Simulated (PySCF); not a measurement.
Donors bound to In(H)3. All species are isolated molecules in the gas phase. One relaxed conformer stands for each flexible species; it need not be the lowest. Strings in code marks are SMILES.

All values below come from B3LYP-D3(BJ)/def2-TZVP // PBE0-D4/def2-SVP (PySCF 2.14.0). B3LYP has the VWN-RPA correlation part, as in Gaussian. Excitations are Tamm–Dancoff values on a coarser integration grid. The basis has no diffuse functions, so Rydberg states are missing or too high.

```json
[
 {"species": "free Lewis acid (`[InH3]`)", "S1 oscillator strength": "–", "T1 excitation (TDA) (eV)": "–", "HOMO–LUMO gap (eV)": "5.79"},
 {"species": "free base H2O", "S1 oscillator strength": "–", "T1 excitation (TDA) (eV)": "–", "HOMO–LUMO gap (eV)": "8.99"},
 {"species": "adduct with NCH", "S1 oscillator strength": "[?]", "T1 excitation (TDA) (eV)": "–", "HOMO–LUMO gap (eV)": "5.93"},
 {"species": "free base NCH (`C#N`)", "S1 oscillator strength": "0.000", "T1 excitation (TDA) (eV)": "–", "HOMO–LUMO gap (eV)": "10.03"},
 {"species": "free base CH3CN (`CC#N`)", "S1 oscillator strength": "0.000", "T1 excitation (TDA) (eV)": "6.34", "HOMO–LUMO gap (eV)": "9.63"},
 {"species": "free base H2S", "S1 oscillator strength": "–", "T1 excitation (TDA) (eV)": "–", "HOMO–LUMO gap (eV)": "[?]"},
 {"species": "adduct with CH3OH ([In(H)3(CH3OH)])", "S1 oscillator strength": "0.001", "T1 excitation (TDA) (eV)": "5.12", "HOMO–LUMO gap (eV)": "[?]"},
 {"species": "adduct with S(CH3)2", "S1 oscillator strength": "0.001", "T1 excitation (TDA) (eV)": "5.46", "HOMO–LUMO gap (eV)": "[?]"}
]
```

Problem. Fill in the missing entries.

Solution. 
- adduct with NCH, S1 oscillator strength: 0.000
- free base H2S, HOMO–LUMO gap (eV): 7.46
- adduct with CH3OH ([In(H)3(CH3OH)]), HOMO–LUMO gap (eV): 6.33
- adduct with S(CH3)2, HOMO–LUMO gap (eV): 6.76
